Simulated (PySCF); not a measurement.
## A series of related molecules

Computed, not measured: PySCF, TDA CAM-B3LYP/def2-TZVPD excited states, vertical, gas phase. Geometry: PBE0-D3(BJ)/def2-TZVP.

Each molecule in one low-energy conformer.

Problem. How does the vertical S1–T1 gap change along this series?
- O=CC(F)(F)F (H on C replaced by CF3)
- CCOC=O (H on C replaced by OC2H5)
- CC#CC=O (H on C replaced by propynyl)
- CC(C)C=O (H on C replaced by iPr)

Solution. 
```csv
molecule,S1 (eV),S1 from,f(S1),T1 (eV),T1 from,S1 − T1 (eV),S0–T1 spin-orbit coupling (cm⁻¹),S1–T1 spin-orbit coupling (cm⁻¹)
O=CC(F)(F)F,4.21,HOMO→LUMO,0.000,3.51,HOMO→LUMO,0.70,59.45,0.19
CCOC=O,5.93,HOMO→LUMO+1,0.002,5.36,HOMO→LUMO+1,0.57,61.34,1.39
CC#CC=O,3.99,HOMO→LUMO,0.000,3.37,HOMO→LUMO,0.62,57.53,0.09
CC(C)C=O,4.33,HOMO→LUMO,0.000,3.70,HOMO→LUMO,0.63,58.87,0.10
```
The vertical S1–T1 gap is lowest for CCOC=O and highest for O=CC(F)(F)F.

Timing: 4 timed runs behind this (inputs of 7 to 13 atoms) took 13 to 32 s of wall time each, on one thread of AMD EPYC 9R45 or Arm Neoverse V1. The hosts were shared with other jobs.
